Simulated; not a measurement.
## NClO (SMILES O=NCl): where methods fail along a bond

NClO: 3 atoms, total charge 0, spin state singlet. SMILES: `O=NCl`. The Cl3–N2 distance was set to 2.242 Å, away from the relaxed value.

```
atom    x (Å)    y (Å)    z (Å)
   O   1.2473  -0.6833   0.6128
   N   0.2577  -0.9086   0.0441
  Cl  -1.0013   0.8774  -0.4566
```

The N2–Cl3 distance is scanned; the parts on either side stay rigid. Basis STO-3G, 7 core orbitals frozen in the correlated methods. FCI is exact within this basis and core. Energies in eV from each method's value at 2.242 Å; methods without a U are spin-restricted. The shape above is that at 2.242 Å.

```tsv
distance (Å)	PBE	BLYP	B2PLYP	CCSD(T)
1.793	0.22	0.37	0.07	0.23
2.242	0.00	0.00	0.00	0.00
2.690	0.96	0.90	0.98	0.57
3.587	2.09	2.02	1.59	0.35
4.483	2.33	2.26	1.02	-0.06
```

(1) Estimate the FCI curve, and say how far off each method is.

Results:

(1) 
```csv
distance (Å),FCI
1.793,0.25
2.242,0.00
2.690,0.67
3.587,1.01
4.483,1.03
```

Departure from the FCI curve at its largest: PBE +1.30 eV at 4.48 Å; BLYP +1.23 eV at 4.48 Å; B2PLYP +0.58 eV at 3.59 Å; CCSD(T) -1.09 eV at 4.48 Å. The curves of B2PLYP, CCSD(T) turn over, which the reference doesn't. Restricted functionals keep the electrons paired too, and rise too high.

Run times: 113 timed runs behind this (inputs of 3 atoms) took 0.1 to 46 s of wall time each (median 1 s), on one thread of Arm Neoverse V1. Launch command of the longest: `dft run run.yaml --threads 1 --pin off --max-ram 2610MiB --events-out events.jsonl --progress --plain --runs-dir runs`. The hosts were shared, so the times are rough. The program was a development build.
